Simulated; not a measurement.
`C=C(S)OC` + HCl → `C=C(S)Cl` + CH₃OH  (substitution at a C–O bond)

Gas-phase electronic energies from the program, PBE0-D4/def2-TZVP geometries. CCSD(T)/CBS is the MP2 limit (def2-TZVPP, def2-QZVPP) plus CCSD(T) − MP2 in def2-TZVPP, frozen cores. This one scheme is used for every species. Functionals use def2-TZVPP. B3LYP here is the variant with VWN-RPA as its local correlation; programs differ in this. One conformer a species, not always the lowest.

```tsv
level	ΔE (kJ/mol)	difference from CCSD(T)/CBS
r2SCAN-D4	24.6	6.6
B3LYP-D4	21.8	3.8
ωB97M-V	23.1	5.1
PBE	17.9	-0.1
r2SCAN	23.7	5.7
B3LYP	19.2	1.2
CCSD(T)/def2-TZVPP	23.4	5.4
HF/def2-QZVPP	23.1	5.1
SCS-MP2/def2-QZVPP	15.7	-2.3
CCSD/CBS(def2)	17.9	-0.1
CCSD(T)/CBS	18.0	0
```

Largest T1 diagnostic among the species: 0.012.

CCSD(T)/CBS has its own doubt, a few kJ/mol and more with outer-core shells, so smaller differences from it don't rank the levels.

Wall-clock times of runs on species here: CCSD(T)/def2-QZVPP single point (2 runs), 0.95 to 87 s each. They ran on 2 threads (processor not recorded). Development build of the program.
